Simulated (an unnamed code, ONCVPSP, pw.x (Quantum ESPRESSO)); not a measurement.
What a changed setting does to a pw.x run (fcc Ra)

Potential: optimised norm-conserving Vanderbilt (ONCV), ONCVPSP 4.0.1, PBEsol; core [Xe] 4f14 5d10, reference 6s2 6p6 7s2; waves: 6s+7s: rc 2.40 bohr, ncon 4, nbas 8, qcut 4.7 1/bohr, 2 projectors; 6p: rc 2.85 bohr, ncon 4, nbas 7, qcut 5.3 1/bohr, 2 projectors, debl 3.4 Ha; d scattering state at 0.03 Ha: rc 2.40 bohr, ncon 4, nbas 7, qcut 4.5 1/bohr, 2 projectors, debl 2 Ha; local part: polynomial inside 2.10 bohr (lpopt 1, dvloc0 4 Ha); core correction: Teter function, parameters optimised by the program. In the d channel the program set the typed energies aside and used 0.050, 2.050 Ha.

The reference run (k-mesh 9³, cutoffs 50/200 Ry, Fermi–Dirac 0.01 Ry, mixing_beta 0.4, conv_thr 1e-9, no spin) gives -0.27 GPa at 68.232 Å³/atom, where all-electron LAPW gives -0.33 GPa. This run, with its own iteration cap, changes smearing to mv.

```
&control
  calculation='scf', prefix='x', pseudo_dir='./', outdir='./tmp', tstress=.true., disk_io='none'
/
&system
  ibrav=0, nat=1, ntyp=1, ecutwfc=50, ecutrho=200, nbnd=12,
  occupations='smearing', smearing='mv', degauss=0.01
/
&electrons
  conv_thr=1e-09, mixing_beta=0.4, electron_maxstep=50
/
ATOMIC_SPECIES
Ra 1.0 Ra.UPF
CELL_PARAMETERS angstrom
  0.00000000 3.24329188 3.24329188
  3.24329188 0.00000000 3.24329188
  3.24329188 3.24329188 0.00000000
ATOMIC_POSITIONS crystal
Ra 0.0000 0.0000 0.0000
K_POINTS automatic
9 9 9 0 0 0
```

```bash
pw.x < Ra.scf.in > Ra.scf.out
```

Q: How does the run end?

A: It converges in 7 iterations; the free energy moves by +39.4 meV/atom and the pressure by -0.03 GPa. This scheme is built to cancel the term in the square of the width that Fermi–Dirac smearing leaves in the F of a metal.

```
Message from routine setup:
     using ibrav=0 with symmetry is DISCOURAGED, use correct ibrav instead
     lattice parameter (alat)  =       8.6676  a.u.
     unit-cell volume          =     460.4524 (a.u.)^3
     number of electrons       =        10.00
     number of Kohn-Sham states=           12
     kinetic-energy cutoff     =      50.0000  Ry
     charge density cutoff     =     200.0000  Ry
     scf convergence threshold =      1.0E-09
     Exchange-correlation= PBESOL
     number of k points=    35  Marzari-Vanderbilt smearing, width (Ry)=  0.0100
     iteration #  1     ecut=    50.00 Ry     beta= 0.40
     total energy              =     -57.71118172 Ry
     estimated scf accuracy    <       0.00133285 Ry
     iteration #  2     ecut=    50.00 Ry     beta= 0.40
     total energy              =     -57.71118889 Ry
     estimated scf accuracy    <       0.00024913 Ry
     iteration #  3     ecut=    50.00 Ry     beta= 0.40
     total energy              =     -57.71123142 Ry
     estimated scf accuracy    <       0.00001245 Ry
     iteration #  4     ecut=    50.00 Ry     beta= 0.40
     total energy              =     -57.71123219 Ry
     estimated scf accuracy    <       0.00000026 Ry
     iteration #  5     ecut=    50.00 Ry     beta= 0.40
     total energy              =     -57.71123225 Ry
     estimated scf accuracy    <       0.00000002 Ry
     iteration #  6     ecut=    50.00 Ry     beta= 0.40
     total energy              =     -57.71123225 Ry
     estimated scf accuracy    <          1.7E-09 Ry
     iteration #  7     ecut=    50.00 Ry     beta= 0.40
     the Fermi energy is     6.1430 ev
!    total energy              =     -57.71123225 Ry
     estimated scf accuracy    <          6.7E-11 Ry
     smearing contrib. (-TS)   =      -0.00034160 Ry
     The total energy is F=E-TS. E is the sum of the following terms:
     one-electron contribution =     -10.44274078 Ry
     hartree contribution      =       7.39150534 Ry
     xc contribution           =     -17.25622966 Ry
     ewald contribution        =     -37.40342555 Ry
     convergence has been achieved in   7 iterations
          total   stress  (Ry/bohr**3)                   (kbar)     P=       -2.98
     Message from routine punch:
     Nothing written, as per user request (disk_io='none')
```

The run took about 8.9 s on one core of a shared host (Intel(R) Xeon(R) 6975P-C, 128 threads, 992 GiB, load 33).

The version of Quantum ESPRESSO was 7.5.
